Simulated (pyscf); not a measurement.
## Four-centre exchange: `[Cl][GaH2]` + `[OH][SiH3]` → `[OH][SiH2][GaH][Cl]` + `[H][H]`

Gas phase, singlet surface, charge 0. Bonds broken: Ga2–H3, Si6–H8. Bonds formed: Ga2–Si6, H3–H8. Single points on ωB97X-D3(BJ)/def2-SVP structures (PySCF, gas phase).

Transition state (Å):

```xyz
10

Cl     0.2902     2.1437    -1.5259
Ga     0.5446     0.1796    -0.7038
H      1.3136     0.7952     1.0246
H      1.5596    -0.9023    -1.1017
O     -1.1257    -0.3632    -0.0713
Si    -0.9410    -1.2468     1.6327
H     -1.8983     0.1956    -0.2295
H      0.9360     0.1581     1.3682
H     -2.0423    -0.4259     2.2861
H     -1.7770    -2.4611     1.2811
```

One imaginary mode, 276i cm⁻¹; descent along it reached the two sides named, in the forms told below.

| bond | change | reactant side (Å) | saddle | product side |
|---|---|---|---|---|
| Ga2–H3 | breaks | 1.564 | 1.989 | 2.528 |
| Si6–H8 | breaks | 1.480 | 2.359 | 3.4 |
| Ga2–Si6 | forms | 3.5 | 3.1 | 2.380 |
| H3–H8 | forms | 3.5 | 0.816 | 0.764 |

Electronic energies relative to the separated reactants (kcal/mol):

| level | barrier | reaction energy | reverse barrier |
|---|---|---|---|
| ωB97X-D3(BJ)/def2-TZVP | 39.6 | -1.6 | 41.2 |
| PBE/def2-TZVP | 37.3 | -0.5 | 37.8 |
| r²SCAN/def2-TZVP | 39.2 | +0.7 | 38.4 |
| B3LYP-D3(BJ)/def2-TZVP | 40.0 | +1.0 | 39.0 |
| PBE0-D3(BJ)/def2-TZVP | 38.1 | +0.2 | 38.0 |
| M06-2X/def2-TZVP | 36.5 | +1.9 | 34.5 |
| ωB97M-D3(BJ)/def2-TZVP | 41.3 | +3.1 | 38.1 |
| HF/def2-TZVP | 57.0 | +9.4 | 47.6 |

With ωB97M-D3(BJ)/def2-TZVP energies and thermal terms (ideal gas, 1 atm, RRHO with modes under 100 cm⁻¹ raised to 100, one conformer, R ln 2 for chiral ones without a mode under 150 cm⁻¹), in kcal/mol:

```
T (K)   ΔH‡   ΔG‡    ΔH    ΔG
-----  ----  ----  ----  ----
298    40.9  52.0  +2.3  +4.8
600    41.9  63.0  +3.8  +6.6
900    42.7  73.3  +4.7  +7.8
1200   43.5  83.4  +5.2  +8.8
```

On the reactant side the descent ends in an adduct with a Ga–O contact (not fully relaxed), 18.2 kcal/mol under the separated species and 57.8 kcal/mol under the saddle at ωB97X-D3(BJ)/def2-TZVP. The same reactants have a lower exit, to HO–GaH–Cl + SiH₄ (barrier +8.2 kcal/mol at ωB97M-D3(BJ), against +41.3 kcal/mol here). One saddle was located; it need not be the lowest between these sides. Elements up to Kr have no core potential and no relativistic terms here.
